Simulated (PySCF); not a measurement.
C4H7OS (doublet state).
Geometry (GFN2-xTB, Å), atoms numbered from 1 in this order:
```xyz
13
C4H7OS angstrom
C      2.505    0.098   -0.452
S      1.214    1.266    0.078
C     -0.152    0.354   -0.467
C     -1.605    0.667   -0.235
C     -1.696   -0.835    0.057
O     -0.291   -1.001   -0.140
H      2.593    0.131   -1.534
H      2.220   -0.895   -0.120
H      3.432    0.411    0.016
H     -2.148    1.012   -1.113
H     -1.828    1.323    0.607
H     -1.978   -1.099    1.079
H     -2.270   -1.431   -0.656
```

The hyperfine couplings belong to this conformer and change with its torsions.

As a line formula: `CS[C]1CCO1` [radical].

The calculation used PySCF 2.14.0, UKS B3LYP, pcH-1 on C H O S, non-relativistic, mean-field spin-orbit, GIAO. One conformer (not necessarily the lowest) at the GFN2-xTB geometry, without solvent, vibrations or thermal averaging. The geometry wasn't refined by DFT: couplings that depend on bond lengths, twists or pyramidal angles can differ widely from those at the functional's own minimum. The SCF solution wasn't tested for stability.

Task: Match the computed a_iso(13C) values +275.2, +24.2, -14.5, +1.2 MHz with the sites C1; C3; C4; C5.

Result: 
```csv
site,a_iso (MHz),ρ(0) (bohr⁻³),position,distance from C3 (Å),spin population,largest |T| (MHz)
C1,+24.2,+0.0215,2 bonds from C3,2.67,0.00,3.1
C3,+275.2,+0.2446,largest spin population,0.00,+0.73,130.6
C4,-14.5,-0.0129,1 bond from C3,1.50,-0.04,3.5
C5,+1.2,+0.0011,2 bonds from C3,2.02,0.00,3.3
```

Task: Match the computed a_iso(1H) values +60.4, +5.9, +2.4 MHz (means over equivalent nuclei) with the sites H7/H8/H9; H10/H11; H12/H13.

Result: 
```json
{"site": "H7/H8/H9", "a_iso (MHz)": "+2.4", "ρ(0) (bohr⁻³)": "+0.0005", "position": "γ, 3 bonds from C3", "distance from C3 (Å)": "3.09", "bound to": "C1", "spin population there": "0.00", "largest |T| (MHz)": "4.9"}
{"site": "H10/H11", "a_iso (MHz)": "+60.4", "ρ(0) (bohr⁻³)": "+0.0135", "position": "β, 2 bonds from C3", "distance from C3 (Å)": "2.21", "bound to": "C4", "spin population there": "-0.04", "largest |T| (MHz)": "7.6"}
{"site": "H12/H13", "a_iso (MHz)": "+5.9", "ρ(0) (bohr⁻³)": "+0.0013", "position": "γ, 3 bonds from C3", "distance from C3 (Å)": "2.79", "bound to": "C5", "spin population there": "0.00", "largest |T| (MHz)": "5.5"}
```

ρ(0) is the spin density at the nucleus and T the dipolar tensor; a_iso includes a spin–orbit part; entries for several nuclei are means. The largest Mulliken spin populations are on C3 (+0.73), S2 (+0.12) and O6 (+0.11). No atom but C3 exceeds +0.15. The angles at C3 add up to 342.1°, so it is pyramidal.

Examples of negative spin density at the nucleus (bohr⁻³): C4 (-0.0129).

Means are taken over nuclei equivalent by connectivity, which assumes that they swap fast. The three 1H nuclei of mean +2.4 MHz run from -2.5 to 8.4 MHz in the frozen geometry. The 1H value of +5.9 MHz is a mean of couplings from -1.7 to 13.5 MHz in this one geometry, not an average over conformers.

The PySCF run behind this (13 atoms in its input) needed 1.7 min of wall time on one thread of Intel Xeon at 2.5 GHz, with a peak memory of 0.87 GiB. The host was shared with other jobs.
